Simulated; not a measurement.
Born–Oppenheimer molecular dynamics of FH₅SSi (8 atoms, charge 0, multiplicity 1). It starts at the highest image of a converged band, a first-order saddle point between two minima.

These are results of RKS PBE0/6-31G* in the program, not measurements.

```yaml
ensemble: NVE (velocity Verlet)
time_step: 0.5 fs
steps_asked: 200
starting_velocities_drawn_for: 300 K
seed: 5689
```

First frame:

```xyz
8
Properties=species:S:1:pos:R:3
Si -0.220 0.027 -0.144
F -0.175 0.074 1.802
H 1.203 -0.386 0.047
H -0.258 1.453 -0.541
H -0.637 -0.886 -1.251
S -2.511 0.042 0.673
H -2.708 -1.290 0.695
H -1.281 0.094 1.820
```

What does the run give?

All steps were run.

```yaml
steps_done: 200
time_covered: 100 fs
mean_temperature_over_the_second_half: 798 K
spread_of_the_potential_energy_over_the_second_half: 64.3 meV per atom
mean_potential_energy_of_the_second_half_above_the_start: -48.3 meV per atom
```

The conserved energy stayed within 0.13 meV per atom of its start (net change 0.028 meV per atom), so the integration is sound. The kinetic energy rose, since the run started high on the potential surface and went downhill. It ends in pieces (FH3Si + H2S), so much of that is their flight and rotation, not heat. A run of 0.1 ps of so small a system gives no equilibrium averages. The orbitals stay closed-shell, which can raise the energy where a bond breaks towards radicals; this wasn't checked here.

What happens to the structure?

Between its relaxed ends the band would form Si1–S6, F2–H8 and break Si1–F2, S6–H8. These pairs go: Si1–S6 2.43 → 2.86 Å, F2–H8 1.11 → 3.49 Å, Si1–F2 1.95 → 1.56 Å, S6–H8 1.68 → 1.32 Å. In the last frame they stand as before the step (other bonds may differ from the relaxed reactants and products). These pairs come and go: their bonding changes 9 times, last at 94 of 100 fs, so the outcome isn't settled. It ends as FH3Si + H2S. Pairs count as bonded within 1.25 times the sum of covalent radii (0.12 Å more for H–H). This is one draw of velocities; another would differ in detail.

How do temperature and energy run in time?


```tsv
time (fs)	T (K)	potential energy less start (eV)	conserved less start (meV/atom)
0	300	0.000	0.00
3	196	0.082	0.08
6	160	0.109	0.06
9	149	0.118	0.04
12	131	0.132	0.08
15	218	0.064	0.01
18	144	0.121	0.07
21	114	0.145	0.06
24	99	0.156	0.03
27	65	0.183	0.10
30	183	0.091	0.01
33	143	0.122	0.07
36	152	0.115	0.04
39	125	0.136	0.04
42	99	0.156	0.09
45	211	0.069	0.01
48	184	0.091	0.07
51	202	0.077	0.04
54	162	0.108	0.04
57	93	0.161	0.09
60	179	0.094	0.02
63	156	0.112	0.08
66	202	0.076	0.04
69	209	0.071	0.05
72	258	0.033	0.09
75	499	-0.154	0.04
78	769	-0.363	0.06
81	1127	-0.641	0.04
84	1469	-0.907	-0.01
87	1618	-1.022	0.02
90	1614	-1.019	-0.02
93	1445	-0.887	0.10
96	1645	-1.043	0.04
99	1973	-1.298	-0.02
```

Time of the run: 9.8 min on 1 thread of AMD EPYC 7R43 64-Core Processor (Zen 3), on a shared host, peak memory 0.14 GiB.
